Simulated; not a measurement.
## Molecular dynamics of BH3O

input.yaml

```yaml
crystal:
  periodic: [false, false, false]
  atoms:
    - { symbol: B, position_ang: [-0.26799, 0.093569, 0.214639] }
    - { symbol: H, position_ang: [0.829574, -0.377976, 1.27075] }
    - { symbol: O, position_ang: [1.306527, -0.026054, 0.390249] }
    - { symbol: H, position_ang: [1.798307, -0.671808, -0.172264] }
    - { symbol: H, position_ang: [-0.479517, 0.03037, -0.976575] }
basis:
  gaussian: { orbitals: def2-mTZVP }
hamiltonian:
  xc: r2scan
  dispersion: d4
md:
  timestep: 0.5
  n_steps: 200
  ensemble: nve
  temperature: 300.0
  initial_velocities: maxwell_boltzmann
  seed: 10675
```

Command:

```bash
$ dft run input.yaml --threads 1 --pin off --max-ram 2048MiB --backend cpu --events-out ev --progress --plain --runs-dir out
```

It starts at the highest image of a converged band. Of that band: The profile has 2 maxima (images 2, 7) with wells between them (image 3): this band takes more than one step, which may be the mechanism or a detour left from its start path. Neighbouring images differ by up to 2.2 eV, so the band resolves the path poorly. A vibrational analysis at the climbing image gives one clearly imaginary mode, 1187i cm⁻¹: a first-order saddle point.

Output, in part (step lines, the closing report, with atoms numbered from 0):

```
md step     0: t =     0.00 fs  T =   300.0 K  F+E_penalty+E_count = -2767.16318109 eV  E_kin = 0.116334 eV  conserved = -2767.04684709 eV  (26 SCF iters)
md step     1: t =     0.50 fs  T =   302.0 K  F+E_penalty+E_count = -2767.16395127 eV  E_kin = 0.117125 eV  conserved = -2767.04682626 eV  (31 SCF iters)
md step     2: t =     1.00 fs  T =   308.4 K  F+E_penalty+E_count = -2767.16637781 eV  E_kin = 0.119585 eV  conserved = -2767.04679240 eV  (31 SCF iters)
md step     3: t =     1.50 fs  T =   320.3 K  F+E_penalty+E_count = -2767.17094582 eV  E_kin = 0.124204 eV  conserved = -2767.04674222 eV  (32 SCF iters)
md step     4: t =     2.00 fs  T =   339.7 K  F+E_penalty+E_count = -2767.17839924 eV  E_kin = 0.131728 eV  conserved = -2767.04667166 eV  (31 SCF iters)
md step     5: t =     2.50 fs  T =   369.4 K  F+E_penalty+E_count = -2767.18980496 eV  E_kin = 0.143230 eV  conserved = -2767.04657456 eV  (30 SCF iters)
md step     6: t =     3.00 fs  T =   413.1 K  F+E_penalty+E_count = -2767.20664629 eV  E_kin = 0.160204 eV  conserved = -2767.04644249 eV  (30 SCF iters)
md step     7: t =     3.50 fs  T =   476.3 K  F+E_penalty+E_count = -2767.23095904 eV  E_kin = 0.184696 eV  conserved = -2767.04626309 eV  (30 SCF iters)
[... lines left out ...]
Total energy: -2769.65969127 eV, -101.7831163113 hartree
Atom 0 at    -0.079433    -0.136687     0.455809 Å, force     3.163163     2.947396    -6.493889 eV/Å
Atom 1 at    -0.353982    -1.056549     0.845560 Å, force    -1.719517    -4.241163     4.012284 eV/Å
Atom 2 at     1.282032     0.117190     0.143302 Å, force    -1.121123     0.172898     4.394908 eV/Å
Atom 3 at     1.326098     0.015627     1.139036 Å, force     2.817714    -0.202810    -0.507581 eV/Å
Atom 4 at    -0.457095     0.217242    -0.529497 Å, force    -3.140237     1.323678    -1.405721 eV/Å
Dipole moment:    -0.076229    -0.020295     0.438416 e Å
```

The steps, from the saved trajectory:

```json
{"time (fs)": "0.0", "T (K)": "300", "potential energy less start (eV)": "0.000", "conserved less start (meV/atom)": "0.00"}
{"time (fs)": "3.0", "T (K)": "413", "potential energy less start (eV)": "-0.043", "conserved less start (meV/atom)": "0.08"}
{"time (fs)": "6.0", "T (K)": "1445", "potential energy less start (eV)": "-0.441", "conserved less start (meV/atom)": "0.55"}
{"time (fs)": "9.0", "T (K)": "6435", "potential energy less start (eV)": "-2.380", "conserved less start (meV/atom)": "-0.11"}
{"time (fs)": "12.0", "T (K)": "11730", "potential energy less start (eV)": "-4.443", "conserved less start (meV/atom)": "-2.20"}
{"time (fs)": "15.0", "T (K)": "8732", "potential energy less start (eV)": "-3.272", "conserved less start (meV/atom)": "-0.50"}
{"time (fs)": "18.0", "T (K)": "4401", "potential energy less start (eV)": "-1.589", "conserved less start (meV/atom)": "0.15"}
{"time (fs)": "21.0", "T (K)": "2510", "potential energy less start (eV)": "-0.857", "conserved less start (meV/atom)": "-0.03"}
{"time (fs)": "24.0", "T (K)": "2645", "potential energy less start (eV)": "-0.911", "conserved less start (meV/atom)": "-0.23"}
{"time (fs)": "27.0", "T (K)": "3996", "potential energy less start (eV)": "-1.432", "conserved less start (meV/atom)": "0.24"}
{"time (fs)": "30.0", "T (K)": "7727", "potential energy less start (eV)": "-2.892", "conserved less start (meV/atom)": "-2.45"}
{"time (fs)": "33.0", "T (K)": "7890", "potential energy less start (eV)": "-2.950", "conserved less start (meV/atom)": "-1.42"}
{"time (fs)": "36.0", "T (K)": "6795", "potential energy less start (eV)": "-2.517", "conserved less start (meV/atom)": "0.28"}
{"time (fs)": "39.0", "T (K)": "4779", "potential energy less start (eV)": "-1.739", "conserved less start (meV/atom)": "-0.54"}
{"time (fs)": "42.0", "T (K)": "3753", "potential energy less start (eV)": "-1.340", "conserved less start (meV/atom)": "-0.16"}
{"time (fs)": "45.0", "T (K)": "4981", "potential energy less start (eV)": "-1.813", "conserved less start (meV/atom)": "0.37"}
{"time (fs)": "48.0", "T (K)": "10181", "potential energy less start (eV)": "-3.849", "conserved less start (meV/atom)": "-3.43"}
{"time (fs)": "51.0", "T (K)": "7175", "potential energy less start (eV)": "-2.653", "conserved less start (meV/atom)": "2.56"}
{"time (fs)": "54.0", "T (K)": "9056", "potential energy less start (eV)": "-3.403", "conserved less start (meV/atom)": "-1.55"}
{"time (fs)": "57.0", "T (K)": "3002", "potential energy less start (eV)": "-1.046", "conserved less start (meV/atom)": "0.34"}
{"time (fs)": "60.0", "T (K)": "1879", "potential energy less start (eV)": "-0.610", "conserved less start (meV/atom)": "0.45"}
{"time (fs)": "63.0", "T (K)": "6342", "potential energy less start (eV)": "-2.350", "conserved less start (meV/atom)": "-1.48"}
{"time (fs)": "66.0", "T (K)": "3692", "potential energy less start (eV)": "-1.308", "conserved less start (meV/atom)": "1.48"}
{"time (fs)": "69.0", "T (K)": "8992", "potential energy less start (eV)": "-3.391", "conserved less start (meV/atom)": "-4.19"}
{"time (fs)": "72.0", "T (K)": "5699", "potential energy less start (eV)": "-2.095", "conserved less start (meV/atom)": "-0.19"}
{"time (fs)": "75.0", "T (K)": "2848", "potential energy less start (eV)": "-0.987", "conserved less start (meV/atom)": "0.15"}
{"time (fs)": "78.0", "T (K)": "5180", "potential energy less start (eV)": "-1.891", "conserved less start (meV/atom)": "0.28"}
{"time (fs)": "81.0", "T (K)": "10366", "potential energy less start (eV)": "-3.930", "conserved less start (meV/atom)": "-5.32"}
{"time (fs)": "84.0", "T (K)": "6693", "potential energy less start (eV)": "-2.485", "conserved less start (meV/atom)": "-1.28"}
{"time (fs)": "87.0", "T (K)": "7077", "potential energy less start (eV)": "-2.631", "conserved less start (meV/atom)": "-0.66"}
{"time (fs)": "90.0", "T (K)": "3450", "potential energy less start (eV)": "-1.221", "conserved less start (meV/atom)": "0.17"}
{"time (fs)": "93.0", "T (K)": "4705", "potential energy less start (eV)": "-1.708", "conserved less start (meV/atom)": "0.05"}
{"time (fs)": "96.0", "T (K)": "8737", "potential energy less start (eV)": "-3.287", "conserved less start (meV/atom)": "-3.12"}
{"time (fs)": "99.0", "T (K)": "5464", "potential energy less start (eV)": "-1.995", "conserved less start (meV/atom)": "1.46"}
```

The run went to its last step. Fragments with unpaired electrons part while the orbitals are held closed-shell, so from then on the energies and the motion are artefacts of the method.

Between its relaxed ends the band would form H2–O3 and break B1–H2. These pairs go: H2–O3 1.06 → 2.13 Å, B1–H2 1.59 → 1.04 Å. In the last frame they stand as before the step (other bonds may differ from the relaxed reactants and products). These pairs come and go: their bonding changes 12 times, last at 96 of 100 fs, so the outcome isn't settled. It ends as one piece, BH3O. Pairs count as bonded within 1.25 times the sum of covalent radii (0.12 Å more for H–H).

Last frame:

```xyz
5
Properties=species:S:1:pos:R:3
B -0.079 -0.137 0.456
H -0.354 -1.056 0.846
O 1.282 0.117 0.143
H 1.326 0.016 1.139
H -0.457 0.217 -0.529
```

Time of the run: 4.2 min on 1 thread of Arm Neoverse V1 (shared host), peak memory 0.095 GiB.
